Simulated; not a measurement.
Consider the formal loss of a carbene: `CC(F)CO` → `[CH]F` + `CCO`.

Gas-phase electronic energies from the program, PBE0-D4/def2-TZVP geometries. CBS: MP2 limit from def2 TZ/QZ plus the TZ coupled-cluster correction, frozen cores. This one scheme is used for every species. DFT in def2-TZVPP. HSE06 is defined as in plane-wave codes. Each species was taken in one conformer, which may not be the lowest.

(1) Is it downhill or uphill in electronic energy at CCSD(T)/CBS, and by how much? (Estimate.)

(2) What do these levels give: r2SCAN-D4, BHLYP-D4, PBE, HSE06, RPA@PBE/def2-TZVPP, MP2/def2-SVP, MP2/def2-TZVPP, SCS-MP2/def2-TZVPP, CCSD(T)/def2-TZVPP, MP2/def2-QZVPP, SCS-MP2/def2-QZVPP, HF/CBS(def2)? (Best estimate.)

Largest T1 diagnostic among the species: 0.018.

## Answers

(1) Computed: Uphill: ΔE = +94.5 kcal/mol.

(2) The program gave: r2SCAN-D4 99.7, BHLYP-D4 95.4, PBE 95.9, HSE06 98.4, RPA@PBE/def2-TZVPP 86.5, MP2/def2-SVP 100.6, MP2/def2-TZVPP 99.4, SCS-MP2/def2-TZVPP 94.9, CCSD(T)/def2-TZVPP 93.0, MP2/def2-QZVPP 100.2, SCS-MP2/def2-QZVPP 95.6, HF/CBS(def2) 83.3 kcal/mol.

From BLYP to BHLYP (50 % exact exchange), in def2-TZVPP and without D4, ΔE moves by +6.7 kcal/mol. In def2-TZVPP, CCSD(T) changes the Hartree–Fock value by +9.4 kcal/mol (the triples alone add +0.7 kcal/mol) and MP2 changes it by +15.9 kcal/mol.

Wall times of runs on species here (3 to 12 atoms): CCSD(T)/def2-SVP single point (3 runs), 0.46 to 6.5 s each; r2SCAN-D4/def2-TZVPP single point (3 runs), 1.1 to 4.5 s each; PBE0-D4/def2-TZVP relaxation (3 runs), 6 to 21 s each; PBE0-D4/def2-TZVP vibrational analysis (3 runs), 5.5 s to 2.3 min each. They ran on 2 to 4 threads of Arm Neoverse V2 (where recorded). Some hosts were shared with other jobs. The program was a development build.
